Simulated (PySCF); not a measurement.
C₂H₆S, SMILES CSC. Heavy atoms are numbered as in [CH3:1][S:2][CH3:3]. Hydrogens are named by the atom that carries them.

The structure is a stationary point at PBE0-D3(BJ)/def2-TZVP.

Calculation: r2SCAN/def2-TZVPD (PySCF).

Mulliken values depend strongly on the basis, most of all with diffuse functions as here. Atomic charges (e), one atom of each kind:

| atom | Mulliken | meta-Löwdin | IAO |
|---|---|---|---|
| C1 (CH3) | -0.38 | -0.42 | -0.53 |
| S2 | -0.25 | 0.07 | 0.11 |
| H on C1 (two, out of the C–S–C plane) | 0.17 | 0.12 | 0.15 |
| H on C1 (one, in the C–S–C plane) | 0.15 | 0.14 | 0.17 |
